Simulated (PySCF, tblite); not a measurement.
# CH₄O₃S: protonation, part 4 of 4

tblite 0.8.0 and PySCF 2.14.0. Atoms count from 0.

## 31. Protonation: B97-2/def2-TZVP

This step combines the energies above: geometries from PBE0-D3(BJ)/def2-SVP, zero-point and thermal terms from GFN2-xTB.

Job settings and geometry (Å):

```
{"job": {"kind": "pa", "geom": {"xc": "PBE0", "basis": "def2-SVP", "d3": "d3bj", "grid": 1}, "level": {"xc": "B97-2", "basis": "def2-TZVP"}}, "charge": 0, "multiplicity": 1}
C     -1.085212    -0.281478     0.033979
S      0.467051     0.565831    -0.069083
O      0.880512     0.983045     1.259204
O      0.415909     1.491069    -1.175706
O      1.440293    -0.667455    -0.494124
H     -1.021012    -1.044650     0.818397
H     -1.836885     0.476467     0.289621
H     -1.304111    -0.725434    -0.944439
H      2.071699    -0.782800     0.232670
```

Output (the driver's rows laid out field by field):

```text
protonation site by site, B97-2/def2-TZVP // PBE0-D3(BJ)/def2-SVP

row 1
  formula                 CH5O3S
  charge                  1
  multiplicity            1
  smiles                  C[S@](=O)(O)=[OH+]
  kept                    yes
  pieces                  1
  point_group             C1
  atom                    2
  element                 O
  electronic              791.57
  enthalpy                772.15
  free_energy             742.09
  share_gas               1.0
```

Run time: 21 s. Hardware: 1 thread of Arm Neoverse N1, shared host; peak memory 0.61 GiB.

Energy given off on adding a proton (kJ/mol, gas phase, 298 K for the thermal columns):

```csv
site,product,electronic,enthalpy,free energy
O2,C[S@](=O)(O)=[OH+],791.6,772.1,742.1
```

## 32. Single point (CH₄O₃S): PBE-D3(BJ)/def2-TZVP

Geometry: PBE0-D3(BJ)/def2-SVP.

Settings changed since step 31:

```diff
@@ -1,2 +1,2 @@
-{"job": {"kind": "pa", "geom": {"xc": "PBE0", "basis": "def2-SVP", "d3": "d3bj", "grid": 1}, "level": {"xc": "B97-2", "basis": "def2-TZVP"}}, "charge": 0, "multiplicity": 1}
+{"job": {"kind": "sp", "xc": "PBE", "basis": "def2-TZVP", "d3": "d3bj", "grid": 2}, "charge": 0, "multiplicity": 1}
 C     -1.085212    -0.281478     0.033979
```

Standard output:

```text
coarse grid: 8448 points
cycle   1  E = -663.7428703317  dE =  1.272e+00  |g| = 1.362e+00  |ddm| = 2.633e+00
cycle   2  E = -662.1779906157  dE =  1.565e+00  |g| = 3.218e+00  |ddm| = 3.013e+00
cycle   3  E = -664.0130840853  dE = -1.835e+00  |g| = 4.821e-01  |ddm| = 2.429e+00
cycle   4  E = -664.0523252188  dE = -3.924e-02  |g| = 2.355e-01  |ddm| = 4.725e-01
cycle   5  E = -664.0600726200  dE = -7.747e-03  |g| = 9.681e-02  |ddm| = 1.711e-01
cycle   6  E = -664.0619672786  dE = -1.895e-03  |g| = 2.436e-02  |ddm| = 7.789e-02
cycle   7  E = -664.0620500683  dE = -8.279e-05  |g| = 1.305e-02  |ddm| = 2.092e-02
cycle   8  E = -664.0620800919  dE = -3.002e-05  |g| = 3.278e-03  |ddm| = 9.065e-03
cycle   9  E = -664.0620822979  dE = -2.206e-06  |g| = 4.836e-04  |ddm| = 2.657e-03
final grid: 78072 points
cycle  10  E = -664.0612907484  dE = -4.056e-05  |g| = 1.432e-02  |ddm| = 3.627e-02
cycle  11  E = -664.0611813075  dE =  1.094e-04  |g| = 2.706e-02  |ddm| = 2.514e-02
cycle  12  E = -664.0613241133  dE = -1.428e-04  |g| = 4.727e-03  |ddm| = 1.845e-02
cycle  13  E = -664.0613275621  dE = -3.449e-06  |g| = 1.454e-03  |ddm| = 3.358e-03
cycle  14  E = -664.0613279262  dE = -3.641e-07  |g| = 5.083e-04  |ddm| = 1.083e-03
cycle  15  E = -664.0613279747  dE = -4.852e-08  |g| = 1.054e-04  |ddm| = 3.820e-04
cycle  16  E = -664.0613279758  dE = -1.085e-09  |g| = 7.240e-05  |ddm| = 1.025e-04
converged SCF energy = -664.0613279758
```

Wall time 22 s (1 thread of Arm Neoverse N1, shared host); peak memory 0.48 GiB.

## 33. Single point (CH₅O₃S+, C[S@](=O)(O)=[OH+]): PBE-D3(BJ)/def2-TZVP

Geometry: PBE0-D3(BJ)/def2-SVP.

Job settings and geometry (Å):

```
{"job": {"kind": "sp", "xc": "PBE", "basis": "def2-TZVP", "d3": "d3bj", "grid": 2}, "charge": 1, "multiplicity": 1}
C     -1.200331    -0.176786     0.169853
S      0.423827     0.412117    -0.095802
O      0.863969     1.174189     1.202164
O      0.603398     1.253887    -1.229261
O      1.258063    -0.921654    -0.088891
H     -1.210568    -0.853059     1.035848
H     -1.820034     0.716158     0.340138
H     -1.504873    -0.697414    -0.750357
H      2.107577    -0.841953    -0.572085
H      1.005350     0.614292     1.990647
```

Standard output:

```text
coarse grid: 9072 points
cycle   1  E = -664.0743403731  dE =  1.588e+00  |g| = 1.286e+00  |ddm| = 2.628e+00
cycle   2  E = -662.3933965718  dE =  1.681e+00  |g| = 3.254e+00  |ddm| = 2.503e+00
cycle   3  E = -664.2762307182  dE = -1.883e+00  |g| = 6.627e-01  |ddm| = 2.033e+00
cycle   4  E = -664.3516387950  dE = -7.541e-02  |g| = 2.363e-01  |ddm| = 5.016e-01
cycle   5  E = -664.3597624618  dE = -8.124e-03  |g| = 8.322e-02  |ddm| = 1.609e-01
cycle   6  E = -664.3613293431  dE = -1.567e-03  |g| = 1.788e-02  |ddm| = 6.129e-02
cycle   7  E = -664.3613839380  dE = -5.459e-05  |g| = 7.517e-03  |ddm| = 1.239e-02
cycle   8  E = -664.3613944739  dE = -1.054e-05  |g| = 2.390e-03  |ddm| = 5.389e-03
cycle   9  E = -664.3613953448  dE = -8.710e-07  |g| = 9.441e-04  |ddm| = 1.717e-03
final grid: 83440 points
cycle  10  E = -664.3583461880  dE = -6.140e-05  |g| = 1.313e-02  |ddm| = 3.675e-02
cycle  11  E = -664.3582565354  dE =  8.965e-05  |g| = 2.439e-02  |ddm| = 2.132e-02
cycle  12  E = -664.3583718827  dE = -1.153e-04  |g| = 5.733e-03  |ddm| = 1.602e-02
cycle  13  E = -664.3583771802  dE = -5.297e-06  |g| = 1.660e-03  |ddm| = 3.934e-03
cycle  14  E = -664.3583776610  dE = -4.809e-07  |g| = 5.010e-04  |ddm| = 1.095e-03
cycle  15  E = -664.3583777095  dE = -4.848e-08  |g| = 7.937e-05  |ddm| = 3.435e-04
cycle  16  E = -664.3583777107  dE = -1.143e-09  |g| = 1.442e-05  |ddm| = 5.176e-05
converged SCF energy = -664.3583777107
```

It took 24 s on 1 thread of Arm Neoverse N1, shared host; peak memory 0.5 GiB.

## 34. Protonation: PBE-D3(BJ)/def2-TZVP

This step combines the energies above: geometries from PBE0-D3(BJ)/def2-SVP, zero-point and thermal terms from GFN2-xTB.

Job settings and geometry (Å):

```
{"job": {"kind": "pa", "geom": {"xc": "PBE0", "basis": "def2-SVP", "d3": "d3bj", "grid": 1}, "level": {"xc": "PBE", "basis": "def2-TZVP", "d3": "d3bj"}}, "charge": 0, "multiplicity": 1}
C     -1.085212    -0.281478     0.033979
S      0.467051     0.565831    -0.069083
O      0.880512     0.983045     1.259204
O      0.415909     1.491069    -1.175706
O      1.440293    -0.667455    -0.494124
H     -1.021012    -1.044650     0.818397
H     -1.836885     0.476467     0.289621
H     -1.304111    -0.725434    -0.944439
H      2.071699    -0.782800     0.232670
```

Output (the driver's rows laid out field by field):

```text
protonation site by site, PBE-D3(BJ)/def2-TZVP // PBE0-D3(BJ)/def2-SVP

row 1
  formula                 CH5O3S
  charge                  1
  multiplicity            1
  smiles                  C[S@](=O)(O)=[OH+]
  kept                    yes
  pieces                  1
  point_group             C1
  atom                    2
  element                 O
  electronic              779.9
  enthalpy                760.49
  free_energy             730.43
  share_gas               1.0
```

Wall time 46 s (1 thread of Arm Neoverse N1, shared host); peak memory 0.5 GiB.

Energy given off on adding a proton (kJ/mol, gas phase, 298 K for the thermal columns):

```csv
site,product,electronic,enthalpy,free energy
O2,C[S@](=O)(O)=[OH+],779.9,760.5,730.4
```

## 35. Single point (CH₄O₃S): HSE06/def2-TZVP

Geometry: PBE0-D3(BJ)/def2-SVP.

Settings changed since step 34:

```diff
@@ -1,2 +1,2 @@
-{"job": {"kind": "pa", "geom": {"xc": "PBE0", "basis": "def2-SVP", "d3": "d3bj", "grid": 1}, "level": {"xc": "PBE", "basis": "def2-TZVP", "d3": "d3bj"}}, "charge": 0, "multiplicity": 1}
+{"job": {"kind": "sp", "xc": "HSE06", "basis": "def2-TZVP", "grid": 2}, "charge": 0, "multiplicity": 1}
 C     -1.085212    -0.281478     0.033979
```

Standard output:

```text
coarse grid: 8448 points
cycle   1  E = -663.8714777605  dE =  1.292e+00  |g| = 1.215e+00  |ddm| = 2.598e+00
cycle   2  E = -663.1724523562  dE =  6.990e-01  |g| = 2.334e+00  |ddm| = 2.032e+00
cycle   3  E = -664.1087490007  dE = -9.363e-01  |g| = 2.701e-01  |ddm| = 1.481e+00
cycle   4  E = -664.1212121307  dE = -1.246e-02  |g| = 1.132e-01  |ddm| = 2.363e-01
cycle   5  E = -664.1231264229  dE = -1.914e-03  |g| = 3.784e-02  |ddm| = 7.690e-02
cycle   6  E = -664.1234266196  dE = -3.002e-04  |g| = 6.755e-03  |ddm| = 2.996e-02
cycle   7  E = -664.1234319760  dE = -5.356e-06  |g| = 4.383e-03  |ddm| = 6.234e-03
cycle   8  E = -664.1234353476  dE = -3.372e-06  |g| = 7.874e-04  |ddm| = 2.896e-03
final grid: 78072 points
cycle   9  E = -664.1196950654  dE = -4.689e-05  |g| = 6.855e-03  |ddm| = 2.771e-02
cycle  10  E = -664.1196910991  dE =  3.966e-06  |g| = 6.895e-03  |ddm| = 7.576e-03
cycle  11  E = -664.1196998317  dE = -8.733e-06  |g| = 2.301e-03  |ddm| = 5.603e-03
cycle  12  E = -664.1197009525  dE = -1.121e-06  |g| = 8.178e-04  |ddm| = 1.697e-03
cycle  13  E = -664.1197008371  dE =  1.154e-07  |g| = 1.008e-04  |ddm| = 5.464e-04
cycle  14  E = -664.1197008383  dE = -1.163e-09  |g| = 6.134e-05  |ddm| = 8.340e-05
converged SCF energy = -664.1197008383
```

It took 24 s on 1 thread of Arm Neoverse N1, shared host; peak memory 0.62 GiB.

## 36. Single point (CH₅O₃S+, C[S@](=O)(O)=[OH+]): HSE06/def2-TZVP

Geometry: PBE0-D3(BJ)/def2-SVP.

Job settings and geometry (Å):

```
{"job": {"kind": "sp", "xc": "HSE06", "basis": "def2-TZVP", "grid": 2}, "charge": 1, "multiplicity": 1}
C     -1.200331    -0.176786     0.169853
S      0.423827     0.412117    -0.095802
O      0.863969     1.174189     1.202164
O      0.603398     1.253887    -1.229261
O      1.258063    -0.921654    -0.088891
H     -1.210568    -0.853059     1.035848
H     -1.820034     0.716158     0.340138
H     -1.504873    -0.697414    -0.750357
H      2.107577    -0.841953    -0.572085
H      1.005350     0.614292     1.990647
```

Standard output:

```text
coarse grid: 9072 points
cycle   1  E = -664.1931601407  dE =  1.639e+00  |g| = 1.147e+00  |ddm| = 2.592e+00
cycle   2  E = -663.4505166722  dE =  7.426e-01  |g| = 2.338e+00  |ddm| = 1.865e+00
cycle   3  E = -664.3971355197  dE = -9.466e-01  |g| = 3.720e-01  |ddm| = 1.378e+00
cycle   4  E = -664.4200835144  dE = -2.295e-02  |g| = 1.299e-01  |ddm| = 2.685e-01
cycle   5  E = -664.4228107886  dE = -2.727e-03  |g| = 2.936e-02  |ddm| = 7.952e-02
cycle   6  E = -664.4230076838  dE = -1.969e-04  |g| = 6.119e-03  |ddm| = 2.288e-02
cycle   7  E = -664.4230137609  dE = -6.077e-06  |g| = 1.737e-03  |ddm| = 4.332e-03
final grid: 83440 points
cycle   8  E = -664.4175911014  dE = -5.607e-05  |g| = 7.509e-03  |ddm| = 2.848e-02
cycle   9  E = -664.4175836636  dE =  7.438e-06  |g| = 8.637e-03  |ddm| = 8.588e-03
cycle  10  E = -664.4175970301  dE = -1.337e-05  |g| = 3.144e-03  |ddm| = 6.504e-03
cycle  11  E = -664.4175987974  dE = -1.767e-06  |g| = 7.992e-04  |ddm| = 2.006e-03
cycle  12  E = -664.4175989627  dE = -1.654e-07  |g| = 8.243e-05  |ddm| = 5.305e-04
cycle  13  E = -664.4175989633  dE = -5.487e-10  |g| = 6.192e-05  |ddm| = 7.076e-05
converged SCF energy = -664.4175989633
```

Run time: 25 s. Hardware: 1 thread of Arm Neoverse N1, shared host; peak memory 0.63 GiB.

## 37. Protonation: HSE06/def2-TZVP

This step combines the energies above: geometries from PBE0-D3(BJ)/def2-SVP, zero-point and thermal terms from GFN2-xTB.

Job settings and geometry (Å):

```
{"job": {"kind": "pa", "geom": {"xc": "PBE0", "basis": "def2-SVP", "d3": "d3bj", "grid": 1}, "level": {"xc": "HSE06", "basis": "def2-TZVP"}}, "charge": 0, "multiplicity": 1}
C     -1.085212    -0.281478     0.033979
S      0.467051     0.565831    -0.069083
O      0.880512     0.983045     1.259204
O      0.415909     1.491069    -1.175706
O      1.440293    -0.667455    -0.494124
H     -1.021012    -1.044650     0.818397
H     -1.836885     0.476467     0.289621
H     -1.304111    -0.725434    -0.944439
H      2.071699    -0.782800     0.232670
```

Output (the driver's rows laid out field by field):

```text
protonation site by site, HSE06/def2-TZVP // PBE0-D3(BJ)/def2-SVP

row 1
  formula                 CH5O3S
  charge                  1
  multiplicity            1
  smiles                  C[S@](=O)(O)=[OH+]
  kept                    yes
  pieces                  1
  point_group             C1
  atom                    2
  element                 O
  electronic              782.13
  enthalpy                762.72
  free_energy             732.66
  share_gas               1.0
```

Wall time 49 s (1 thread of Arm Neoverse N1, shared host); peak memory 0.63 GiB.

Energy given off on adding a proton (kJ/mol, gas phase, 298 K for the thermal columns):

| site | product | electronic | enthalpy | free energy |
| --- | --- | --- | --- | --- |
| O2 | C[S@](=O)(O)=[OH+] | 782.1 | 762.7 | 732.7 |

## 38. Single point (CH₄O₃S): PBE0-D3(BJ)/aug-pcseg-1

Geometry: PBE0-D3(BJ)/def2-SVP.

Settings changed since step 37:

```diff
@@ -1,2 +1,2 @@
-{"job": {"kind": "pa", "geom": {"xc": "PBE0", "basis": "def2-SVP", "d3": "d3bj", "grid": 1}, "level": {"xc": "HSE06", "basis": "def2-TZVP"}}, "charge": 0, "multiplicity": 1}
+{"job": {"kind": "sp", "xc": "PBE0", "basis": "aug-pcseg-1", "d3": "d3bj", "grid": 2}, "charge": 0, "multiplicity": 1}
 C     -1.085212    -0.281478     0.033979
```

Standard output:

```text
coarse grid: 8448 points
cycle   1  E = -663.5634051247  dE =  1.339e+00  |g| = 1.093e+00  |ddm| = 4.361e+00
cycle   2  E = -663.0832624272  dE =  4.801e-01  |g| = 1.946e+00  |ddm| = 3.265e+00
cycle   3  E = -663.7812246677  dE = -6.980e-01  |g| = 2.128e-01  |ddm| = 2.248e+00
cycle   4  E = -663.7892535875  dE = -8.029e-03  |g| = 8.011e-02  |ddm| = 3.055e-01
cycle   5  E = -663.7903157554  dE = -1.062e-03  |g| = 2.419e-02  |ddm| = 9.434e-02
cycle   6  E = -663.7904490641  dE = -1.333e-04  |g| = 4.107e-03  |ddm| = 3.062e-02
cycle   7  E = -663.7904514727  dE = -2.409e-06  |g| = 2.403e-03  |ddm| = 6.344e-03
final grid: 78072 points
cycle   8  E = -663.8529956157  dE = -1.219e-05  |g| = 9.763e-03  |ddm| = 4.582e-02
cycle   9  E = -663.8529646439  dE =  3.097e-05  |g| = 1.592e-02  |ddm| = 2.776e-02
cycle  10  E = -663.8530143280  dE = -4.968e-05  |g| = 2.230e-03  |ddm| = 1.742e-02
cycle  11  E = -663.8530153108  dE = -9.829e-07  |g| = 3.604e-04  |ddm| = 2.768e-03
cycle  12  E = -663.8530153330  dE = -2.221e-08  |g| = 1.412e-04  |ddm| = 5.624e-04
cycle  13  E = -663.8530153368  dE = -3.722e-09  |g| = 4.031e-05  |ddm| = 1.767e-04
converged SCF energy = -663.8530153368
```

It took 7.8 s on 1 thread of Arm Neoverse N1, shared host; peak memory 0.56 GiB.

## 39. Single point (CH5O3S+, C[S@](=O)(O)=[OH+]): PBE0-D3(BJ)/aug-pcseg-1

Geometry: PBE0-D3(BJ)/def2-SVP.

Job settings and geometry (Å):

```
{"job": {"kind": "sp", "xc": "PBE0", "basis": "aug-pcseg-1", "d3": "d3bj", "grid": 2}, "charge": 1, "multiplicity": 1}
C     -1.200331    -0.176786     0.169853
S      0.423827     0.412117    -0.095802
O      0.863969     1.174189     1.202164
O      0.603398     1.253887    -1.229261
O      1.258063    -0.921654    -0.088891
H     -1.210568    -0.853059     1.035848
H     -1.820034     0.716158     0.340138
H     -1.504873    -0.697414    -0.750357
H      2.107577    -0.841953    -0.572085
H      1.005350     0.614292     1.990647
```

Standard output:

```text
coarse grid: 9072 points
cycle   1  E = -663.8772851728  dE =  1.698e+00  |g| = 1.034e+00  |ddm| = 4.534e+00
cycle   2  E = -663.3690882539  dE =  5.082e-01  |g| = 1.945e+00  |ddm| = 3.374e+00
cycle   3  E = -664.0701722586  dE = -7.011e-01  |g| = 3.202e-01  |ddm| = 2.341e+00
cycle   4  E = -664.0886307490  dE = -1.846e-02  |g| = 9.133e-02  |ddm| = 4.314e-01
cycle   5  E = -664.0900799201  dE = -1.449e-03  |g| = 2.173e-02  |ddm| = 1.085e-01
cycle   6  E = -664.0901867179  dE = -1.068e-04  |g| = 4.412e-03  |ddm| = 3.467e-02
cycle   7  E = -664.0901910275  dE = -4.310e-06  |g| = 8.582e-04  |ddm| = 5.852e-03
final grid: 83440 points
cycle   8  E = -664.1519610486  dE = -1.951e-05  |g| = 8.231e-03  |ddm| = 4.719e-02
cycle   9  E = -664.1519464240  dE =  1.462e-05  |g| = 1.183e-02  |ddm| = 2.295e-02
cycle  10  E = -664.1519748693  dE = -2.845e-05  |g| = 1.883e-03  |ddm| = 1.406e-02
cycle  11  E = -664.1519755451  dE = -6.758e-07  |g| = 3.166e-04  |ddm| = 2.269e-03
cycle  12  E = -664.1519755609  dE = -1.574e-08  |g| = 1.320e-04  |ddm| = 4.777e-04
cycle  13  E = -664.1519755644  dE = -3.539e-09  |g| = 1.745e-05  |ddm| = 1.780e-04
converged SCF energy = -664.1519755644
```

Run time: 8.9 s. Hardware: 1 thread of Arm Neoverse N1, shared host; peak memory 0.61 GiB.

## 40. Protonation: PBE0-D3(BJ)/aug-pcseg-1

This step combines the energies above: geometries from PBE0-D3(BJ)/def2-SVP, zero-point and thermal terms from GFN2-xTB.

Job settings and geometry (Å):

```
{"job": {"kind": "pa", "geom": {"xc": "PBE0", "basis": "def2-SVP", "d3": "d3bj", "grid": 1}, "level": {"xc": "PBE0", "basis": "aug-pcseg-1", "d3": "d3bj"}}, "charge": 0, "multiplicity": 1}
C     -1.085212    -0.281478     0.033979
S      0.467051     0.565831    -0.069083
O      0.880512     0.983045     1.259204
O      0.415909     1.491069    -1.175706
O      1.440293    -0.667455    -0.494124
H     -1.021012    -1.044650     0.818397
H     -1.836885     0.476467     0.289621
H     -1.304111    -0.725434    -0.944439
H      2.071699    -0.782800     0.232670
```

Output (the driver's rows laid out field by field):

```text
protonation site by site, PBE0-D3(BJ)/aug-pcseg-1 // PBE0-D3(BJ)/def2-SVP

row 1
  formula                 CH5O3S
  charge                  1
  multiplicity            1
  smiles                  C[S@](=O)(O)=[OH+]
  kept                    yes
  pieces                  1
  point_group             C1
  atom                    2
  element                 O
  electronic              784.92
  enthalpy                765.51
  free_energy             735.44
  share_gas               1.0
```

Wall time 17 s (1 thread of Arm Neoverse N1, shared host); peak memory 0.61 GiB.

Energy given off on adding a proton (kJ/mol, gas phase, 298 K for the thermal columns):

| site | product | electronic | enthalpy | free energy |
| --- | --- | --- | --- | --- |
| O2 | C[S@](=O)(O)=[OH+] | 784.9 | 765.5 | 735.4 |

## 41. What came out

The summary covers parts 1 to 4.

| quantity | value |
| --- | --- |
| strongest single infrared mode (GFN2-xTB) | 1300 cm⁻¹, 560 km/mol |
| zero-point energy (GFN2-xTB) | 36.5 kcal/mol |
| point group | C1 |
| rotational constants (main isotopes) | 4.76, 4.51, 4.40 GHz |
| proton affinity (−ΔH), O2 (PBE0-D3(BJ)/def2-TZVP) | 765.3 kJ/mol |
| proton affinity (−ΔH), O2 (LDA/def2-TZVP) | 736.0 kJ/mol |
| proton affinity (−ΔH), O2 (BLYP-D3(BJ)/def2-TZVP) | 760.3 kJ/mol |
| proton affinity (−ΔH), O2 (PBE0-D3(BJ)/aug-cc-pVDZ) | 777.0 kJ/mol |
| proton affinity (−ΔH), O2 (PBE0-D3(BJ)/def2-SV(P)) | 755.7 kJ/mol |
| proton affinity (−ΔH), O2 (B97-2/def2-TZVP) | 772.1 kJ/mol |
| proton affinity (−ΔH), O2 (PBE-D3(BJ)/def2-TZVP) | 760.5 kJ/mol |
| proton affinity (−ΔH), O2 (HSE06/def2-TZVP) | 762.7 kJ/mol |
| proton affinity (−ΔH), O2 (PBE0-D3(BJ)/aug-pcseg-1) | 765.5 kJ/mol |

What this shows: No mode is imaginary among the 21: a minimum at this level. The strongest single mode, at 1300 cm⁻¹, moves mainly S1 and O3. GFN2-xTB is a fitted tight-binding method: band positions and strengths are rough. Its intensities can rank the bands wrongly. Over 5 steps the energy fell by 0.074 eV; of the close pairs, S1–O2 changed most, 1.431 to 1.452 Å (PBE0/def2-SVP). No frequency check was run at this level, so the end point may be a saddle. The proton affinity (−ΔH) at O2 is 765.3 kJ/mol at PBE0-D3(BJ)/def2-TZVP; zero-point and thermal terms move it by -19.4 kJ/mol from the electronic value.
